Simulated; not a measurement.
Loss of H2: C2H3O → C2HO + H2

Species: C2H3O (vinyloxy radical) `C=C[O]`, doublet; C2HO (ethynyloxy radical) `C#C[O]`, doublet; H2 (hydrogen), singlet. 

Shapes, held fixed at every level: PBE0-D4/def2-TZVP. Programs: an electronic-structure code. The zero-point and thermal change to 298 K, harmonic and unscaled (PBE0-D4/def2-TZVP), is -27.1 kJ/mol.

Q: Estimate ΔH(298 K) of this reaction.

A: B2PLYP/def2-TZVPP gives ΔH(298 K) = +151.1 kJ/mol; the levels span +150.9 to +213.3. The median of the levels is +158.6. No measured value is set beside it here. Spin contamination: C2H3O (⟨S²⟩ up to 0.92), C2HO (⟨S²⟩ up to 0.81). Open shells run unrestricted unless RO is named. Core time is wall time times threads, on shared x86 and Arm servers, and rough.

| level | kind | ΔH(298 K) (kJ/mol) | core time (sum over the molecules) |
| --- | --- | --- | --- |
| HF/def2-SVP | Hartree–Fock | +213.3 | – |
| HF/def2-TZVPP | Hartree–Fock | +193.7 | – |
| PBE-D4/def2-TZVPP | GGA | +150.9 | 12 s |
| r2SCAN-D4/def2-TZVPP | meta-GGA | +154.6 | 30 s |
| B3LYP-D4/def2-TZVPP | global hybrid | +154.0 | 13 s |
| r2SCAN0-D4/def2-TZVPP | global hybrid | +173.8 | 21 s |
| wB97M-V/def2-TZVPP | range-separated hybrid | +162.6 | 41 s |
| B2PLYP/def2-TZVPP | double hybrid | +151.1 | 17 s |

Run times: 27 timed runs behind this (inputs of 2 to 6 atoms) took 0.1 to 55 s of wall time each (median 3.3 s), on 2 threads (processor not recorded). For example: PBE-D4/def2-TZVPP single point (3 runs), 0.1 to 3.2 s each; PBE0-D4/def2-TZVP vibrational analysis (3 runs), 0.15 to 55 s each. This isn't a like-for-like benchmark. The program was a development build.
